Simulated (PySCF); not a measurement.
# NEVPT2(10,8)/STO-6G run of BCl (SMILES [B]Cl)

What is the vertical singlet–triplet gap of BCl at NEVPT2(10,8)/STO-6G? The job is set up through a Python script.

Program for the calculation: PySCF 2.14.0.

17 further runs of the same task are left out: 7 that didn't finish, 10 set aside as unsound or not needed.

## 1. The system as given

BCl has 2 atoms, charge 0, and is taken as a singlet. As SMILES, `[B]Cl`. Geometry: relaxed at PBE0-D4/def2-TZVP.

Bond lengths: B1–Cl2 1.718 Å.

## 2. A single-point energy at NEVPT2(10,8)/STO-6G

start.xyz

```xyz
2
BCl
B      0.000000     0.000000    -0.069660
Cl     0.000000     0.000000     1.648190
```

job.py

```python
# BCl
import numpy
from pyscf import gto, scf, mp, mcscf, mrpt

system = gto.Mole()
system.atom = 'start.xyz'
system.verbose = 3
system.spin = 0
system.basis = 'sto-6g'
system.max_memory = 1860
system.build()

myscf = system.RHF()
myscf.conv_tol = 1e-10
myscf.kernel()
if not myscf.converged:
    myscf = myscf.newton().run(myscf.mo_coeff, myscf.mo_occ)

pt = mp.MP2(scf.addons.convert_to_uhf(myscf)).run()
noons, natorbs = mcscf.addons.make_natural_orbitals(pt)
print('natural occupations', numpy.round(noons[:40], 4))
cas = mcscf.CASSCF(myscf, 8, 10)
cas.fix_spin_(ss=0.0)
cas.natorb = True
cas.kernel(natorbs)
e_pt2 = mrpt.NEVPT(cas).kernel()
e_tot = cas.e_tot + e_pt2
print('E = %.10f Eh' % e_tot)
```

Launch:

```sh
$ OMP_NUM_THREADS=1 python job.py
```

Standard output:

```text
converged SCF energy = -482.502731429816
E(UMP2) = -482.54282635502  E_corr = -0.0400949252033133
E(SCS-UMP2) = -482.545752929828  E_corr = -0.0430215000120255
natural occupations [2.     2.     2.     2.     2.     2.     1.9997 1.9935 1.9935 1.9893
 1.9701 0.02   0.02   0.0138]
CASSCF energy = -482.568553966154
CASCI E = -482.568553966154  E(CI) = -23.6437727834465  S^2 = 0.0000000
Sr    (-1)',   E = -0.00000000000000
Si    (+1)',   E = -0.00007162069307
Sijrs (0)  ,   E = 0.00000000000000
Sijr  (+1) ,   E = -0.00000000000000
Srsi  (-1) ,   E = -0.00000000000000
Srs   (-2) ,   E = 0.00000000000000
Sij   (+2) ,   E = -0.00012973418023
Sir   (0)' ,   E = -0.00000000000000
Nevpt2 Energy = -0.000201354873297
E = -482.5687553210 Eh
```

It took 2 s on 1 thread of Arm Neoverse V2, shared host; peak memory 0.13 GiB.

## 3. The triplet, same level

input.xyz

```xyz
2
BCl
B      0.000000     0.000000    -0.069660
Cl     0.000000     0.000000     1.648190
```

job.py

```python
import numpy
from pyscf import gto, scf, mp, mcscf, mrpt

mol = gto.M(
    atom='input.xyz',
    max_memory=1860,
    spin=2,
    verbose=3,
    basis='sto-6g',
)

mf = scf.ROHF(mol)
mf.conv_tol = 1e-10
mf.kernel()
if not mf.converged:
    mf = mf.newton().run(mf.mo_coeff, mf.mo_occ)

pt = mp.MP2(scf.addons.convert_to_uhf(mf)).run()
noons, natorbs = mcscf.addons.make_natural_orbitals(pt)
print('natural occupations', numpy.round(noons[:40], 4))
cas = mcscf.CASSCF(mf, 8, 10)
cas.fix_spin_(ss=2.0)
cas.natorb = True
cas.kernel(natorbs)
e_pt2 = mrpt.NEVPT(cas).kernel()
e_tot = cas.e_tot + e_pt2
print('E(%s) = %.9f' % ('NEVPT2', e_tot))
```

Launch:

```sh
$ OMP_NUM_THREADS=1 python job.py
```

Standard output:

```text
converged SCF energy = -482.467186726807
E(UMP2) = -482.485241315322  E_corr = -0.0180545885145195
E(SCS-UMP2) = -482.485819468662  E_corr = -0.0186327418546648
natural occupations [2.     2.     2.     2.     2.     2.     1.9996 1.9983 1.9944 1.99
 1.0014 1.     0.0092 0.0071]
CASSCF energy = -482.494887060151
CASCI E = -482.494887060151  E(CI) = -23.5687016630882  S^2 = 2.0000000
Sr    (-1)',   E = -0.00000000000000
Si    (+1)',   E = -0.00016812089757
Sijrs (0)  ,   E = 0.00000000000000
Sijr  (+1) ,   E = -0.00000000000000
Srsi  (-1) ,   E = -0.00000000000000
Srs   (-2) ,   E = 0.00000000000000
Sij   (+2) ,   E = -0.00016654902259
Sir   (0)' ,   E = -0.00000000000000
Nevpt2 Energy = -0.000334669920157
E(NEVPT2) = -482.495221730
```

Wall time 1.6 s (1 thread of Arm Neoverse V2, shared host); peak memory 0.13 GiB.

## 4. What came out

Level: NEVPT2(10,8)/STO-6G.

| quantity | value |
| --- | --- |
| singlet: total energy | -482.56876 Eh |
| singlet: dipole moment (Hartree–Fock density) | 0.34 D |
| singlet: HOMO energy (Hartree–Fock orbitals) | -8.25 eV |
| singlet: LUMO energy (Hartree–Fock orbitals) | 6.37 eV |
| singlet: HOMO–LUMO gap (Hartree–Fock orbitals) | 14.62 eV |
| triplet: total energy | -482.49522 Eh |
| triplet: dipole moment (Hartree–Fock density) | 2.00 D |
| vertical energy of the triplet above the singlet | 2.001 eV |

At this shape the triplet lies 2.00 eV (193 kJ/mol) above the singlet. In a minimal basis such a difference can be off by several eV, whatever the method.
